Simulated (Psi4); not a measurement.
**CH2FN (SMILES N=CF): a chain of runs**

Aim: a structure relaxation (PBE-D3(BJ)/def2-SVP), then vibrational wavenumbers of CH2FN. Input form: an ASE script.

The results are computed with Psi4 1.11.

## Step 1: The system as given

CH2FN: 5 atoms, total charge 0, spin state singlet. SMILES: `N=CF`. The shape is that of a PBE0-D4/def2-TZVP (4 decimals) optimisation. The run starts from this shape.

Bond lengths: N1–C2 1.242 Å, C2–F3 1.328 Å, N1–H4 1.016 Å, C2–H5 1.092 Å. Angles: N1–C2–F3 120.0°, N1–C2–H5 129.8°, F3–C2–H5 110.2°, C2–N1–H4 110.6°.

## Step 2: A geometry optimisation at PBE-D3(BJ)/def2-SVP (density fitting) (run 1)

ch2fn.sdf reads:

```

     RDKit          3D

  5  4  0  0  0  0  0  0  0  0999 V2000
   -0.7199   -0.4544   -0.4398 N   0  0  0  0  0  0  0  0  0  0  0  0
    0.2965   -0.0345    0.1373 C   0  0  0  0  0  0  0  0  0  0  0  0
    1.2424   -0.8848    0.5208 F   0  0  0  0  0  0  0  0  0  0  0  0
   -1.3439    0.3141   -0.6673 H   0  0  0  0  0  0  0  0  0  0  0  0
    0.5748    0.9860    0.4076 H   0  0  0  0  0  0  0  0  0  0  0  0
  2  1  2  0
  3  2  1  0
  4  1  1  0
  5  2  1  0
M  END
$$$$
```

run.py reads:

```python
import numpy as np
from ase.calculators.psi4 import Psi4
from ase.io import read
from ase.optimize import FIRE

a = read('ch2fn.sdf')
calc = Psi4(atoms=a, method='pbe-d3bj2b', basis='def2-SVP', memory='1600MB', num_threads=1, charge=0, multiplicity=1, label='calc')
a.calc = calc

opt = FIRE(a)
done = opt.run(fmax=0.05, steps=40)
print('converged:', done)
for s, p in zip(a.symbols, a.positions):
    print(f'{s:2s} {p[0]:12.6f} {p[1]:12.6f} {p[2]:12.6f}')
```

On the command line:

```bash
$ python run.py
```

calc.dat:

```text
gradient() will perform analytic gradient computation.

   => Loading Basis Set <=

    Name: DEF2-SVP
    Role: ORBITAL
    Keyword: BASIS

   => PBE-D3(BJ): Empirical Dispersion <=

        s6 =       1.000000
        s8 =       0.787500
        a1 =       0.428900
        a2 =       4.440700

         ---------------------------------------------------------
                                   SCF
                              RKS Reference
                        1 Threads,   1525 MiB Core
         ---------------------------------------------------------

  ==> Geometry <==

    Molecular point group: c1
    Full point group: C1

    Geometry (in Angstrom), charge = 0, multiplicity = 1:

[... 86 lines left out ...]
    Weights Tolerance      =       1.00E-15
[... 57 lines left out ...]
   @DF-RKS iter   1:  -193.30046073399271   -8.86193e-02   1.34662e-02 ADIIS/DIIS
[... 2 lines left out ...]
   @DF-RKS iter   4:  -193.52292484144189   -3.05114e-02   2.15911e-03 ADIIS/DIIS
[... 2 lines left out ...]
   @DF-RKS iter   7:  -193.52886883616534   -3.11372e-05   2.23879e-05 DIIS
[... 2 lines left out ...]
   @DF-RKS iter  10:  -193.52886943210072   -2.70802e-10   5.72319e-08 DIIS
[... 2 lines left out ...]
  Energy and wave function converged.
[... 35 lines left out ...]
    Nuclear Repulsion Energy =             67.7232795241938845
[... 2 lines left out ...]
    DFT Exchange-Correlation Energy =     -23.2601081003836221
[... 2 lines left out ...]
    Total Energy =                       -193.5288694321046989
[... 16 lines left out ...]
 Dipole Z            :          0.9023199           -0.8394868            0.0628331
[... 58 lines left out ...]
  ==> DFT Potential <==

   => LibXC <=

    Version 7.1.2

   => Composite Functional: PBE-D3BJ2B <=

    PBE GGA Exchange-Correlation Functional

    Deriv               =              1
    GGA                 =           TRUE
    Meta                =          FALSE

    Exchange Hybrid     =          FALSE
    MP2 Hybrid          =          FALSE

   => Exchange Functionals <=

    1.0000     XC_GGA_X_PBE

   => Correlation Functionals <=

    1.0000     XC_GGA_C_PBE

   => LibXC Density Thresholds  <==

    XC_GGA_C_PBE:  1.00E-12
    XC_GGA_X_PBE:  1.00E-15

   => Molecular Quadrature <=

    Radial Scheme          =       TREUTLER
    Pruning Scheme         =           NONE
    Nuclear Scheme         =       TREUTLER

    Blocking Scheme        =         OCTREE
    BS radius alpha        =              1
    Pruning alpha          =              1
    Radial Points          =             75
    Spherical Points       =            302
    Total Points           =         108715
    Total Blocks           =            857
    Max Points             =            256
    Max Functions          =             52
    Weights Tolerance      =       1.00E-15

  -Total Gradient:
     Atom            X                  Y                   Z
    ------   -----------------  -----------------  -----------------
       1       -0.000648024907    -0.000531604857    -0.000389669872
       2        0.000322509327     0.000185190255     0.000185466620
       3       -0.000129622131    -0.000425419846    -0.000123043932
       4        0.000386960935    -0.000014333319     0.000190160473
       5       -0.000086014440     0.000840879219     0.000064242395

	total time  =          0 seconds =       0.00 minutes
```

On the terminal:

```text
Step     Time          Energy          fmax
FIRE:    0 18:06:50    -5266.160246        1.292586
FIRE:    1 18:06:53    -5266.180334        0.580969
FIRE:    2 18:06:56    -5266.185401        0.626346
FIRE:    3 18:06:59    -5266.186982        0.405317
FIRE:    4 18:07:02    -5266.188304        0.165961
FIRE:    5 18:07:05    -5266.188104        0.325784
FIRE:    6 18:07:08    -5266.188219        0.294720
FIRE:    7 18:07:11    -5266.188406        0.235779
FIRE:    8 18:07:13    -5266.188598        0.154987
FIRE:    9 18:07:16    -5266.188727        0.068192
FIRE:   10 18:07:19    -5266.188756        0.062796
FIRE:   11 18:07:22    -5266.188757        0.061704
FIRE:   12 18:07:25    -5266.188760        0.059550
FIRE:   13 18:07:28    -5266.188763        0.056398
FIRE:   14 18:07:30    -5266.188768        0.052346
FIRE:   15 18:07:33    -5266.188773        0.047531
converged: True
N     -0.731922    -0.468124    -0.447761
C      0.298462    -0.039802     0.137695
F      1.256401    -0.892309     0.527112
H     -1.353068     0.323650    -0.670825
H      0.580492     1.002808     0.412597
```

Run time: 50 s. Hardware: 1 thread of Intel Xeon 6975P-C (Granite Rapids), shared host; peak memory 0.58 GiB.

Steps, from the record of the run:

```tsv
step	energy from the first frame kept (eV)	largest force (eV/Å)
0	0.0000	1.2926
1	-0.0201	0.5810
2	-0.0252	0.6263
3	-0.0267	0.4053
4	-0.0281	0.1660
5	-0.0279	0.3258
6	-0.0280	0.2947
7	-0.0282	0.2358
8	-0.0284	0.1550
9	-0.0285	0.0682
10	-0.0285	0.0628
11	-0.0285	0.0617
12	-0.0285	0.0595
13	-0.0285	0.0564
14	-0.0285	0.0523
15	-0.0285	0.0475
```

After the run. Bond lengths: N1–C2 1.260 Å, C2–F3 1.340 Å, N1–H4 1.031 Å, C2–H5 1.115 Å. Angles: N1–C2–F3 120.2°, N1–C2–H5 129.8°, F3–C2–H5 110.0°, C2–N1–H4 109.4°.

## Step 3: Vibrational wavenumbers at PBE-D3(BJ)/def2-SVP (density fitting) (run 2)

ch2fn.xyz reads:

```xyz
5
CH2FN
N     -0.734425    -0.460214    -0.448073
C      0.295958    -0.031892     0.137383
F      1.253898    -0.884399     0.526800
H     -1.355571     0.331559    -0.671136
H      0.577989     1.010717     0.412285
```

run_ase.py reads:

```python
import numpy as np
from ase.calculators.psi4 import Psi4
from ase.io import read
from ase.vibrations import Vibrations

a = read('ch2fn.xyz')
calc = Psi4(atoms=a, method='pbe-d3bj', basis='def2-SVP', memory='1600MB', num_threads=1, charge=0, multiplicity=1, label='ch2fn')
a.calc = calc

vib = Vibrations(a, delta=0.01)
vib.run()
vib.summary()
```

On the command line:

```bash
$ python run_ase.py
```

ch2fn.dat, shortened:

```text
[...]
   @DF-RKS iter   1:  -193.30037585354029   -8.90554e-02   1.34690e-02 ADIIS/DIIS
[...]
   @DF-RKS iter  10:  -193.52886000543350   -2.72905e-10   5.77451e-08 DIIS
[...]
  -Total Gradient:
     Atom            X                  Y                   Z
    ------   -----------------  -----------------  -----------------
       1       -0.000927607072    -0.000848621430    -0.000078843821
       2        0.000025791135    -0.000898607364    -0.001089083758
       3       -0.000213714470    -0.000212165897     0.000045710103
       4        0.000458448275    -0.000000199408     0.000104276970
       5        0.000506197637     0.002015851519     0.000939856138
[...]
```

On the terminal:

```text
---------------------
  #    meV     cm^-1
---------------------
  0    1.5i     11.8i
  1    0.3i      2.0i
  2    0.1i      0.5i
  3    0.1       1.1
  4    2.1      17.2
  5    7.4      59.8
  6   76.8     619.7
  7  102.1     823.8
  8  121.0     976.1
  9  123.4     995.1
 10  150.3    1212.5
 11  167.0    1347.3
 12  214.5    1730.1
 13  371.8    2999.1
 14  427.2    3445.9
---------------------
Zero-point energy: 0.882 eV
```

Wall time 94 s (1 thread of Intel Xeon 6975P-C (Granite Rapids), shared host); peak memory 0.82 GiB.

## Step 4: Outcome

```
                                           quantity          value
run 1, PBE-D3(BJ)/def2-SVP: total energy at the end  -193.52887 Eh
          run 1, PBE-D3(BJ)/def2-SVP: dipole moment         2.57 D
            run 1, PBE-D3(BJ)/def2-SVP: HOMO energy       -6.87 eV
            run 1, PBE-D3(BJ)/def2-SVP: LUMO energy       -1.12 eV
          run 1, PBE-D3(BJ)/def2-SVP: HOMO–LUMO gap        5.74 eV
      run 1, PBE-D3(BJ)/def2-SVP: dispersion energy   -4.88 kJ/mol
```

What this shows: The optimisation (run 1, PBE-D3(BJ)/def2-SVP) took 15 steps and changed the energy by -0.029 eV.
